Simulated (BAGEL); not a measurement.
# HF/STO-3G (density fitting with qzvpp-jkfit) run of CH3FOS (SMILES O=[SH]CF)

What is the energy change on altering one bond length of CH3FOS at HF/STO-3G (density fitting with qzvpp-jkfit)? 

The results are computed with BAGEL 1.2.2.

32 further runs of the same task are left out: 1 that didn't finish, 31 set aside as unsound or not needed.

## Step 1: Starting point

The species is CH3FOS (7 atoms), meant as a singlet with charge 0. SMILES: `O=[SH]CF`. The coordinates come from a GFN2-xTB relaxation. This is one conformer, not always the lowest.

Bond lengths: O1–S2 1.452 Å, S2–C3 1.886 Å, C3–F4 1.359 Å, S2–H5 1.425 Å, C3–H6 1.092 Å, C3–H7 1.092 Å. Angles: O1–S2–C3 106.7°, S2–C3–F4 108.7°, O1–S2–H5 104.6°, C3–S2–H5 87.9°, S2–C3–H6 109.2°, S2–C3–H7 109.5°, F4–C3–H6 108.5°, F4–C3–H7 108.0°, H6–C3–H7 112.9°.

## Step 2: A single-point energy at HF/STO-3G (density fitting with qzvpp-jkfit)

Contents of input.json:

```json
{ "bagel": [

{
  "title": "molecule",
  "basis": "sto-3g",
  "df_basis": "qzvpp-jkfit",
  "angstrom": true,
  "geometry": [
    { "atom": "O", "xyz": [      -1.695160,      -0.503800,      -1.016040 ] },
    { "atom": "S", "xyz": [      -1.156090,       0.355800,       0.022880 ] },
    { "atom": "C", "xyz": [       0.623450,      -0.196970,       0.316460 ] },
    { "atom": "F", "xyz": [       0.628630,      -1.156330,       1.278890 ] },
    { "atom": "H", "xyz": [      -0.634220,       1.482230,      -0.676970 ] },
    { "atom": "H", "xyz": [       1.021130,      -0.628730,      -0.604340 ] },
    { "atom": "H", "xyz": [       1.212260,       0.647790,       0.679130 ] }
  ]
},

{ "title": "hf" },

{ "title": "print", "file": "orbitals.molden", "orbitals": true }

]}
```

Launch:

```sh
BAGEL_NUM_THREADS=1 BAGEL input.json > input.out
```

Output:

```text
* using 1 threads per process

  ===============================================================
  ===============================================================

  *** Geometry ***

  { "atom" : "O", "xyz" : [     -3.203388,     -0.952044,     -1.920037 ] },
  { "atom" : "S", "xyz" : [     -2.184693,      0.672365,      0.043237 ] },
  { "atom" : "C", "xyz" : [      1.178150,     -0.372219,      0.598023 ] },
  { "atom" : "F", "xyz" : [      1.187939,     -2.185147,      2.416752 ] },
  { "atom" : "H", "xyz" : [     -1.198502,      2.801009,     -1.279288 ] },
  { "atom" : "H", "xyz" : [      1.929656,     -1.188128,     -1.142037 ] },
  { "atom" : "H", "xyz" : [      2.290839,      1.224146,      1.283370 ] },

  Number of auxiliary basis functions:      411

  Since a DF basis is specified, we compute 2- and 3-index integrals:
    o Being stored without compression. Storage requirement is 0.002 GB

  Number of basis functions:       27
  Number of electrons      :       42

    * METHOD: MOLECULE                             0.10

  *** RHF ***

  === Nuclear Repulsion ===
   175.5805982048

      * DIIS with orbital gradients will be used.

  === RHF iteration (sto-3g) ===
      0       -603.77492740          0.02680889           0.01
      1       -603.87701625          0.02104015           0.01
      2       -603.98290707          0.00287728           0.01
      3       -603.98637167          0.00099001           0.01
      4       -603.98698499          0.00028547           0.01
      5       -603.98704095          0.00006948           0.01
      6       -603.98704392          0.00001590           0.01
      7       -603.98704415          0.00000595           0.01
      8       -603.98704419          0.00000130           0.01
      9       -603.98704419          0.00000057           0.01
     10       -603.98704419          0.00000020           0.01
     11       -603.98704419          0.00000005           0.01
     12       -603.98704419          0.00000002           0.01
     13       -603.98704419          0.00000001           0.01
    * SCF iteration converged.

    * Permanent dipole moment:
           (   -0.690144,    -1.005847,    -0.463202) a.u.

    * METHOD: HF                                   0.24

    * METHOD: PRINT                                0.00

  ===============================================================
```

Run time: 0.49 s. Hardware: 1 thread of Arm Neoverse V2, shared host.

## Step 3: The distorted shape

Edit input.json of step 2 so:

```diff
@@ -8,3 +8,3 @@
   "geometry": [
-    { "atom": "O", "xyz": [      -1.695160,      -0.503800,      -1.016040 ] },
+    { "atom": "O", "xyz": [      -1.776013,      -0.632727,      -1.171863 ] },
     { "atom": "S", "xyz": [      -1.156090,       0.355800,       0.022880 ] },
@@ -18,5 +18,11 @@
 
-{ "title": "hf" },
+{
+  "title": "hf"
+},
 
-{ "title": "print", "file": "orbitals.molden", "orbitals": true }
+{
+  "title": "print",
+  "file": "orbitals.molden",
+  "orbitals": true
+}
```

Launch:

```sh
BAGEL_NUM_THREADS=1 BAGEL input.json > input.out
```

Output:

```text
* using 1 threads per process

  ===============================================================
  ===============================================================

  *** Geometry ***

  { "atom" : "O", "xyz" : [     -3.356178,     -1.195681,     -2.214500 ] },
  { "atom" : "S", "xyz" : [     -2.184693,      0.672365,      0.043237 ] },
  { "atom" : "C", "xyz" : [      1.178150,     -0.372219,      0.598023 ] },
  { "atom" : "F", "xyz" : [      1.187939,     -2.185147,      2.416752 ] },
  { "atom" : "H", "xyz" : [     -1.198502,      2.801009,     -1.279288 ] },
  { "atom" : "H", "xyz" : [      1.929656,     -1.188128,     -1.142037 ] },
  { "atom" : "H", "xyz" : [      2.290839,      1.224146,      1.283370 ] },

  Number of auxiliary basis functions:      411

  Since a DF basis is specified, we compute 2- and 3-index integrals:
    o Being stored without compression. Storage requirement is 0.002 GB

  Number of basis functions:       27
  Number of electrons      :       42

    * METHOD: MOLECULE                             0.10

  *** RHF ***

  === Nuclear Repulsion ===
   168.2332411604

      * DIIS with orbital gradients will be used.

  === RHF iteration (sto-3g) ===
      0       -603.72561486          0.03272345           0.01
      1       -603.73676112          0.03439763           0.01
      2       -604.01528087          0.00570087           0.01
      3       -604.02874713          0.00214422           0.01
      4       -604.03161885          0.00055298           0.01
      5       -604.03188443          0.00012470           0.01
      6       -604.03189508          0.00003698           0.01
      7       -604.03189624          0.00001500           0.01
      8       -604.03189643          0.00000866           0.01
      9       -604.03189651          0.00000364           0.01
     10       -604.03189652          0.00000084           0.01
     11       -604.03189652          0.00000022           0.01
     12       -604.03189652          0.00000006           0.01
     13       -604.03189652          0.00000002           0.01
     14       -604.03189652          0.00000001           0.01
     15       -604.03189652          0.00000001           0.01
    * SCF iteration converged.

    * Permanent dipole moment:
           (   -0.930767,    -1.067608,    -0.453843) a.u.

    * METHOD: HF                                   0.27

    * METHOD: PRINT                                0.00

  ===============================================================
```

It took 0.51 s on 1 thread of Arm Neoverse V2, shared host.

## Step 4: Outcome

At HF/STO-3G (density fitting with qzvpp-jkfit):

| quantity | value |
| --- | --- |
| first shape: total energy | -603.98704 Eh |
| first shape: dipole moment | 3.32 D |
| first shape: HOMO energy | -6.23 eV |
| first shape: LUMO energy | 9.10 eV |
| first shape: HOMO–LUMO gap | 15.32 eV |
| distorted shape: total energy | -604.03190 Eh |
| distorted shape: dipole moment | 3.78 D |
| distorted shape: HOMO energy | -6.19 eV |
| distorted shape: LUMO energy | 8.77 eV |
| distorted shape: HOMO–LUMO gap | 14.97 eV |
| energy change with the O1–S2 bond stretched from 1.452 to 1.670 Å | -1.220 eV |

What this shows: With the O1–S2 bond stretched from 1.452 to 1.670 Å the energy falls by 1.22 eV (118 kJ/mol). The first shape isn't relaxed at this level, so the change isn't measured from a minimum. The minimal basis adds a large error of its own.
